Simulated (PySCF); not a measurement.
**FCI/STO-6G run of HBS (hydrogen boron sulfide)**

Aim: the energy change on altering one bond length of HBS (hydrogen boron sulfide) at FCI/STO-6G, from 2 runs. The job is set up through a Python script.

Program for the calculation: PySCF 2.14.0.

9 further runs of the same task are left out: 9 set aside as unsound or not needed.

### Step 1. The system as given

HBS: 3 atoms, total charge 0, spin state singlet. SMILES: `B=S`. Geometry: relaxed at PBE0-D4/def2-TZVP.

Bond lengths: B1–S2 1.598 Å, B1–H3 1.175 Å. Angles: S2–B1–H3 180.0°.

### Step 2. A single-point energy at FCI/STO-6G

The input, input.py:

```python
from pyscf import gto, mcscf
from pyscf import fci

mol = gto.M(
    atom=[
    ('B', (-0.038660, -0.014560, 0.134750)),
    ('S', (0.399170, 0.147640, -1.393290)),
    ('H', (-0.360510, -0.133080, 1.258530)),
],
    basis='sto-6g',
    spin=0,
    max_memory=1860,
    verbose=3,
)

mf = mol.RHF()
mf.conv_tol = 1e-10
mf.kernel()
if not mf.converged:
    mf = mf.newton().run(mf.mo_coeff, mf.mo_occ)

cas = mcscf.CASCI(mf, mf.mo_coeff.shape[-1] - 6, (mol.nelec[0] - 6, mol.nelec[1] - 6))  # full CI above the frozen core
cas.fcisolver = fci.direct_spin0.FCI(mol)  # even spin states alone
cas.kernel()
print('<S^2> = %.4f' % cas.fcisolver.spin_square(cas.ci, cas.ncas, cas.nelecas)[0])
etot = cas.e_tot
print('E(%s) = %.9f' % ('FCI', etot))
```

Started as:

```bash
OMP_NUM_THREADS=1 python input.py
```

The program printed:

```text
converged SCF energy = -421.364149347634
CASCI E = -421.484810059470  E(CI) = -21.5784364960025  S^2 = 0.0000000
<S^2> = 0.0000
E(FCI) = -421.484810059
```

Run time: 1.1 s. Hardware: 1 thread of Arm Neoverse V1, shared host; peak memory 0.12 GiB.

### Step 3. The distorted shape at the same level

The input, calc.py:

```python
from pyscf import gto, mcscf
from pyscf import fci

mol = gto.Mole()
mol.atom = [
    ('B', (0.540678, 0.198779, -1.888083)),
    ('S', (0.978508, 0.360979, -3.416123)),
    ('H', (-0.360510, -0.133080, 1.258530)),
]
mol.max_memory = 1860
mol.verbose = 3
mol.basis = 'sto-6g'
mol.charge = 0
mol.build()

mf = mol.RHF()
mf.conv_tol = 1e-10
mf.kernel()
if not mf.converged:
    mf = mf.newton().run(mf.mo_coeff, mf.mo_occ)

cas = mcscf.CASCI(mf, mf.mo_coeff.shape[-1] - 6, (mol.nelec[0] - 6, mol.nelec[1] - 6))  # full CI above the frozen core
cas.fcisolver = fci.direct_spin0.FCI(mol)  # even spin states alone
cas.kernel()
print('<S^2> = %.4f' % cas.fcisolver.spin_square(cas.ci, cas.ncas, cas.nelecas)[0])
e_tot = cas.e_tot
print('Final energy', e_tot)
```

Started as:

```bash
OMP_NUM_THREADS=1 python calc.py
```

The program printed:

```text
converged SCF energy = -420.951791554588
CASCI E = -421.282518447394  E(CI) = -20.0114092632824  S^2 = 0.0000000
<S^2> = 0.0000
Final energy -421.28251844739435
```

Run time: 1.1 s. Hardware: 1 thread of Arm Neoverse V1, shared host; peak memory 0.12 GiB.

### Step 4. Summary of results

At FCI/STO-6G, 6 core orbitals frozen:

| quantity | value |
| --- | --- |
| first shape: total energy | -421.48481 Eh |
| first shape: dipole moment (Hartree–Fock density) | 0.96 D |
| first shape: HOMO energy (Hartree–Fock orbitals) | -7.97 eV |
| first shape: LUMO energy (Hartree–Fock orbitals) | 7.70 eV |
| first shape: HOMO–LUMO gap (Hartree–Fock orbitals) | 15.66 eV |
| first shape: correlation energy (6 core orbitals frozen) | -120.7 mEh |
| distorted shape: total energy | -421.28252 Eh |
| distorted shape: dipole moment (Hartree–Fock density) | 0.71 D |
| distorted shape: HOMO energy (Hartree–Fock orbitals) | -5.11 eV |
| distorted shape: LUMO energy (Hartree–Fock orbitals) | 0.58 eV |
| distorted shape: HOMO–LUMO gap (Hartree–Fock orbitals) | 5.69 eV |
| distorted shape: correlation energy (6 core orbitals frozen) | -330.7 mEh |
| energy change with the B1–H3 bond stretched from 1.175 to 3.290 Å | 5.505 eV |

In words: With the B1–H3 bond stretched from 1.175 to 3.290 Å the energy rises by 5.50 eV (531 kJ/mol). The first shape isn't relaxed at this level, so the change isn't measured from a minimum. The minimal basis adds a large error of its own.
